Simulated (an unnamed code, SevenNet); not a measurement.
Voigt–Reuss–Hill shear modulus (GPa) of 34 elemental metals, computed with the machine-learned potential SevenNet-l3i5 (trained on PBE and PBE+U data) and with PBE in the unnamed code (plane waves, PAW). The set holds measured phases with no doubt noted on the run or the magnetic state but for the caveats below. 5 more of the class have both values but aren't in it, for one of these reasons: built or high-temperature cells, doubts on the run or the magnetic state, unlike cells, values of zero, layered or molecular crystals. Solids without a value at one level (not run, failed, or a magnetic order lost), or held back for tests, aren't counted.

Every twentieth of the way through the set, in order of the shift (worked out from unrounded values):

| solid | SevenNet-l3i5 | PBE | shift (%) |
|---|---|---|---|
| bcc Ba | 10.3 | 5.76 | -44 |
| white tin (β-Sn) | 11.5 | 9.64 | -16.1 |
| fcc Sr | 6.76 | 5.71 | -15.5 |
| hcp Sc | 33.0 | 32.1 | -2.8 |
| fcc Ca | 7.18 | 8.54 | +19.0 |
| fcc Ag | 21.6 | 27.9 | +29 |
| fcc Al | 17.6 | 24.3 | +38 |
| bcc Fe | 55.2 | 86.9 | +57 |
| hcp Zr | 21.7 | 34.4 | +58 |
| hcp Co | 56.9 | 104 | +82 |
| hcp Mg | 10.8 | 20.1 | +86 |
| hcp Lu | 16.0 | 31.9 | +99 |
| fcc Au | 9.66 | 21.5 | +123 |
| hcp Os | 114 | 263 | +131 |
| hcp Re | 73.6 | 176 | +139 |
| hcp Zn | 16.9 | 41.8 | +147 |
| hcp Be | 61.2 | 162 | +165 |
| double-hcp La | 6.25 | 17.0 | +172 |
| α-phase Ga | 9.95 | 30.1 | +202 |
| hcp Cd | 4.48 | 13.6 | +204 |
| hcp Tl | 0.95 | 4.74 | +398 |

The shift from SevenNet-l3i5 to PBE has a median of +86 %, and eight in ten lie between -12.6 % and +195 %; PBE is the larger in 28 of 34. Each level is at its own cell, so the shift holds the change of volume too.

The unnamed code's runs of these crystals have no spin polarisation, but for bcc Fe, hcp Co, fcc Ni.

Density-functional runs with spin start from parallel moments for bcc Fe, parallel moments for hcp Co, parallel moments for fcc Ni.

Spin–orbit coupling is left out, also for the solids with elements from indium on (body-centred tetragonal In, fcc Pt, hcp Os, bcc Ba, white tin (β-Sn), double-hcp La, hcp Tl, fcc Ir, hcp Re, hcp Hf and 3 more); its size isn't shown.

Each level is taken at its own relaxed cell. The unnamed code's density-functional and Hartree–Fock values are scalar-relativistic unless marked +SOC, with PAW data made under PBE.

The unnamed code is a program for electronic structure.
